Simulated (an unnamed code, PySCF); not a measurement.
Complex: CH4 (SMILES C) (first 5 atoms) with C2H4 (SMILES C=C); geometry from B3LYP-D3(BJ)/def2-TZVP, rigid monomers moved along the line of their centres of mass till C1···H10 is 2.75 Å.
(charge 0, multiplicity 1):
```xyz
11

C     -0.02385     0.00879    -0.10416
H     -0.36699     1.00581    -0.37762
H      0.89607     0.08771     0.47345
H     -0.78793    -0.48644     0.49343
H      0.16272    -0.57005    -1.00766
C      0.23513    -0.63039     3.41906
C     -0.20178     0.61809     3.34871
H      0.41199    -1.11965     4.36931
H      0.43415    -1.21397     2.52857
H     -0.37790     1.10588     2.39799
H     -0.40092     1.20263     4.23883
```

Interaction energies are E(AB) − E(A) − E(B) at the monomers' geometry in the complex; basis-set methods are counterpoise corrected.

Correlated levels freeze the cores. CBS: X⁻³ extrapolation of the correlation energy, Hartree–Fock from the larger set.

The values were computed with the unnamed code with Gaussian orbitals; PySCF for the dispersion terms. Each number belongs to the level named beside it.

PBE/def2-TZVPPD gives 1.5 kJ/mol for the interaction energy.

**Question.** How do the other levels lie against it? Give each less PBE: PBE-D3(BJ)/def2-TZVPPD, r2SCAN/def2-TZVPPD, B3LYP/def2-TZVPPD, wB97M-V/def2-TZVPPD, MP2/CBS(aug-cc-pVDZ, aug-cc-pVTZ), MP2/CBS(aug-cc-pVDZ, aug-cc-pVTZ) + ΔCCSD(T)/aug-cc-pVDZ.

**Answer.** PBE-D3(BJ)/def2-TZVPPD -4.6; r2SCAN/def2-TZVPPD -2.2; B3LYP/def2-TZVPPD 3.2; wB97M-V/def2-TZVPPD -3.7; MP2/CBS(aug-cc-pVDZ, aug-cc-pVTZ) -4.4; MP2/CBS(aug-cc-pVDZ, aug-cc-pVTZ) + ΔCCSD(T)/aug-cc-pVDZ -4.3 kJ/mol. 1 of 6 lie above PBE; the widest gap is to PBE-D3(BJ)/def2-TZVPPD.
